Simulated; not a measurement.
Born–Oppenheimer molecular dynamics of BClH₆Si (9 atoms, charge 0, multiplicity 1). It starts at the highest image of a converged band. Of that band: A vibrational analysis at the climbing image gives 2 clearly imaginary modes (490i, 98i cm⁻¹): a point of higher order. A lower path may pass nearby, or the ends, which weren't checked, may share the extra mode.

The calculation used RKS PBE0-D4/def2-SVP.

```json
{"ensemble": "NVE (velocity Verlet)", "time step": "0.5 fs", "steps asked": "200", "starting velocities drawn for": "100 K", "seed": "11571"}
```

First frame:

```xyz
9
Properties=species:S:1:pos:R:3
B 0.011 -0.339 0.153
Cl -0.304 0.703 2.072
H 1.053 0.150 -0.202
H -1.025 -0.089 -0.408
Si 0.195 -2.358 0.629
H -0.792 -3.118 -0.196
H 1.583 -2.826 0.335
H -0.084 -2.694 2.069
H -0.143 -0.637 1.719
```

How far do the bonds stretch over the last three quarters of this one trajectory? (Pairs bonded in most of those frames.)


```csv
bond,mean (Å),spread (Å),shortest,longest
B1–H3,1.208,0.006,1.20,1.22
B1–H4,1.208,0.006,1.20,1.22
B1–Si5,2.029,0.019,2.01,2.08
Cl2–H9,1.310,0.032,1.26,1.39
Si5–H6,1.500,0.014,1.48,1.52
Si5–H7,1.499,0.020,1.47,1.53
Si5–H8,1.507,0.011,1.49,1.53
```

Mean temperature of the second half: 237 K. The conserved energy stayed within 0.036 meV per atom of its start (net change 0.022 meV per atom), so the integration is sound. The kinetic energy rose, since the run started high on the potential surface and went downhill. It ends in pieces (BH5Si + ClH), so much of that is their flight and rotation, not heat. A run of 0.1 ps of so small a system gives no equilibrium averages. The orbitals stay closed-shell, which can raise the energy where a bond breaks towards radicals; this wasn't checked here.

Run time: 8.6 min on 1 thread of Arm Neoverse V2, with other jobs on the host, peak memory 0.14 GiB.
